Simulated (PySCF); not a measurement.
From KT3/pcSseg-2 to B97-2/pcSseg-2: the HOMO energy of 10 molecules

All runs: PySCF with density fitting, gas phase, non-relativistic, closed shells, each molecule at its own PBE0-D3(BJ)/def2-TZVP geometry. Shieldings use GIAOs. KT3: no exact exchange; B97-2: 21 % exact exchange.

HOMO energy (eV):

```json
{"molecule": "ClC1CC1", "KT3/pcSseg-2": "-6.58", "B97-2/pcSseg-2": "-7.55"}
{"molecule": "C=CCCl", "KT3/pcSseg-2": "-6.82", "B97-2/pcSseg-2": "?"}
{"molecule": "Fc1ccnc(F)c1", "KT3/pcSseg-2": "-6.92", "B97-2/pcSseg-2": "-7.76"}
{"molecule": "Fc1ccc(F)nc1", "KT3/pcSseg-2": "-6.55", "B97-2/pcSseg-2": "-7.40"}
{"molecule": "Fc1cccnc1F", "KT3/pcSseg-2": "-6.61", "B97-2/pcSseg-2": "-7.45"}
{"molecule": "p12p3p1p23", "KT3/pcSseg-2": "-6.72", "B97-2/pcSseg-2": "-7.46"}
{"molecule": "Fc1cncc(F)c1", "KT3/pcSseg-2": "-6.66", "B97-2/pcSseg-2": "-7.49"}
{"molecule": "C#CC=O", "KT3/pcSseg-2": "-6.74", "B97-2/pcSseg-2": "-7.95"}
{"molecule": "Fc1cccc(F)n1", "KT3/pcSseg-2": "-6.65", "B97-2/pcSseg-2": "-7.49"}
{"molecule": "O=[PH2]O", "KT3/pcSseg-2": "-7.12", "B97-2/pcSseg-2": "-8.24"}
```

Problem. What should B97-2/pcSseg-2 give for `C=CCCl`?

Solution. The functional change moves the other 9 molecules by -0.92 eV on average (standard deviation 0.15), which puts `C=CCCl` at -6.82 − 0.92 = -7.74 eV. A straight line through the pairs, y = 1.353x + 1.46, gives -7.77 eV. The run gave -7.70 eV: the mean change misses by 0.04, the line by 0.07 eV.

Problem. Which of the two rules would one have trusted beforehand?

Solution. Leaving out each listed molecule in turn and predicting it from the rest, the mean change misses by 0.138 eV on average and the line by 0.136; so neither has a clear lead.

Problem. How even is the effect, and which conclusions about the order would change?

Solution. Among the 9 molecules with both values given it runs from -1.21 eV for `C#CC=O` to -0.74 eV for `p12p3p1p23`; `C=CCCl` moves by -0.88 eV, inside this range. The change is of one sign for all of them. Of the 36 pairs among the 9, 7 change order, the widest-spaced at KT3/pcSseg-2 being `C#CC=O` and `Fc1ccnc(F)c1`, 0.18 eV apart there.

The figures describe these molecules alone; neither level is taken as the truth.

Wall times with 4 to 11 atoms in the input: B97-2/pcSseg-2 NMR shielding (10 runs), 5.2 to 79 s each; KT3/pcSseg-2 NMR shielding (10 runs), 7.8 s to 1.7 min each. They ran on one thread of various AMD EPYC, Arm Neoverse and Intel Xeon processors. This isn't a like-for-like benchmark. The hosts were shared with other jobs, which can slow a run.
